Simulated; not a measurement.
C₃H₇FO (`CCC(O)F`). Total charge 0; spin multiplicity 1.

Z-matrix (Å, degrees):
```
C
C 1 1.518
H 1 1.091 2 111.0
H 1 1.091 2 110.8 3 -120.2
H 1 1.094 2 111.3 3 120.2
C 2 1.505 1 112.6 3 -60.7
H 2 1.094 1 111.0 3 59.7
H 2 1.093 1 110.9 3 178.9
F 6 1.390 2 109.1 1 -174.6
O 6 1.376 2 109.5 1 65.7
H 6 1.099 2 111.9 1 -58.5
H 10 0.961 6 109.1 2 -172.7
```

Q: List the harmonic frequencies (cm⁻¹, unscaled) at PBE0-D4/def2-TZVP. (Estimate.)

A: Computed: 113, 221, 247, 358, 441, 465, 590, 792, 893, 1012, 1034, 1084, 1126, 1191, 1259, 1325, 1337, 1387, 1408, 1472, 1475, 1491, 1505, 3014, 3053, 3067, 3109, 3127, 3144, 3859.

Q: Is this a minimum?

A: Yes, all 30 modes are real.

Q: Give the ideal-gas thermochemistry at 298.15 K and 1 bar (rigid rotor, harmonic oscillator; point group C1, symmetry number 1).

A: Zero-point energy 266.8 kJ/mol; H(298) − E = 284.9 kJ/mol; entropy 316.7 J/(mol·K), of which translation 163.2, rotation 107.6, vibration 45.8; G(298) − E = 190.4 kJ/mol.

Q: And at 400, 500, 600, 800 and 1000 K?

A: 
```tsv
T (K)	H − E (kJ/mol)	S (J/mol/K)	G − E (kJ/mol)
400	295.6	347.5	156.6
500	308.5	376.1	120.4
600	323.3	403.1	81.4
800	357.6	452.3	-4.2
1000	396.8	495.9	-99.1
```

Q: Rotational constants (cm⁻¹)?

A: 0.2914, 0.1187, 0.09228.

Wall-clock times of runs on this molecule (12 atoms): PBE0-D4/def2-TZVP relaxation, 10 s; PBE0-D4/def2-TZVP vibrational analysis, 72 s. They ran on 4 threads of Intel Xeon 6975P-C. The hosts were shared, and the program was a development build.
